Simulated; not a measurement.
Spin states of formaldehyde, started from a rough parent molecule geometry. Each multiplicity (1, 3) was relaxed separately from this start (or a copy with other small noise):

```xyz
4

C     -0.0092     0.0239    -0.0052
O      1.1712    -0.2158    -0.0042
H     -0.7596    -0.8003    -0.0100
H     -0.4025     0.9922     0.0195
```

Charge 0. Energies are electronic, without zero-point terms. Runs at multiplicity 5 are not shown (unconverged, doubtful or too high), so this orders the listed states alone. The multiplicity alone is fixed; the spatial state is the one that the search reached.

### Question
Give the order of the spin states from r2SCAN/def2-TZVP (unrestricted).

### Answer
Singlet < triplet. The singlet lies lowest; the triplet follows 62.8 kcal/mol above it.

```
state    ΔE (kcal/mol)  <S²>  point group     bonding  Hessian
-------  -------------  ----  -----------  ----------  -------
singlet            0.0  0.00          C2v  same bonds  minimum
triplet           62.8  2.01           Cs  same bonds  minimum
```

- singlet: Distances (Å): C1–O2 1.199, C1–H3 1.111, C1–H4 1.111; angles (°): O2–C1–H3 122.1, O2–C1–H4 122.1, H3–C1–H4 115.9.
- triplet: Bonds (Å): C1–O2 1.301, C1–H3 1.101, C1–H4 1.101; angles (°): O2–C1–H3 114.1, O2–C1–H4 114.1, H3–C1–H4 113.6.
